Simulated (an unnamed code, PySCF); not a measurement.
System: nitrogen atom, N, net charge 0, quartet state.

Property: ionisation energy (to the triplet state of charge +1; each state is the SCF solution reached for its spin), in eV. Cores are frozen in the correlated levels unless marked. UHF or UKS for open shells. Spin-orbit coupling is left out. Non-relativistic. CBS marks a two-point X^-3 extrapolation of the correlation energy; Hartree-Fock from the larger set.

CCSD(T)/CBS(aug-cc-pVTZ,aug-cc-pVQZ) (unnamed code) gives 14.52 eV.

Problem. Another calculation gave 14.80 eV. Which level was it?
A. r2SCAN/def2-TZVPD (unnamed code)
B. M06-2X/def2-TZVPD (PySCF)
C. SVWN5/def2-TZVPD (unnamed code)
D. CAM-B3LYP/def2-TZVPD (unnamed code)

Solution. A, r2SCAN/def2-TZVPD (unnamed code). The others give 14.69 (CAM-B3LYP), 14.53 (M06-2X), 15.00 (SVWN5) eV.
